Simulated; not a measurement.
# Which is lower?

Two relaxed structures of C₂H₃S₂ (charge +1), singlet (PBE0-D4/def2-TZVP; forces vanish, vibrations not checked).

A:

```
atom    x (Å)    y (Å)    z (Å)
  C1   0.0600  -0.1685   0.0390
  S2  -0.6573   1.3504   0.0671
  C3   0.4655  -1.1616   0.7608
  S4   0.7929  -1.5590  -0.9228
  H5   0.1620   2.0764  -0.7489
  H6  -1.6188   1.2381  -0.8960
  H7   0.5880  -1.5986   1.7422
```

B:

```
7
angstrom
C -0.4539 1.2722 -0.3138
S 0.7855 0.2887 -0.5955
C 0.4321 -1.2159 0.3016
S 1.4831 -2.3990 0.2160
H -0.4379 2.2573 -0.7749
H -1.2993 0.9959 0.3124
H -0.5095 -1.1993 0.8543
```

Basis: def2-TZVPP; cores frozen in the correlated methods. B3LYP uses VWN-RPA correlation.

Q: Which structure is lower at CCSD(T), and by how much? (To be estimated.)

A: Computed: B, by 43.27 kcal/mol (electronic energy, against the other). By their contacts, A is C₂H₃S₂ ([SH2][C]1[CH][S]1), total charge +1 and B is C₂H₃S₂ ([CH2][S][CH][S]), total charge +1.

All methods give the same order:

| method | E(B) − E(A) (kcal/mol) |
| --- | --- |
| PBE-D4 | -36.32 |
| r2SCAN-D4 | -38.24 |
| PBE0-D4 | -36.29 |
| B3LYP-D4 | -40.86 |
| wB97M-V | -39.62 |
| HF | -44.26 |
| MP2 | -40.18 |
| CCSD | -42.77 |
| CCSD(T) | -43.27 |

T1 diagnostic: at most 0.020. The restricted Hartree–Fock reference is unstable towards an unrestricted one at one or more of these structures.

Labels in which every atom is bracketed show which atoms are joined, not bond orders.

For scale, one of the runs: CCSD(T)/def2-TZVPP, 188 basis functions, launched by `dft run in.yaml --threads 2 --pin off --events-out ev --progress --plain --max-ram 4352MiB`. Hardware: 2 CPU threads of an Arm Neoverse V2, shared host. Wall time 41 s; peak host memory 1.9 GiB.
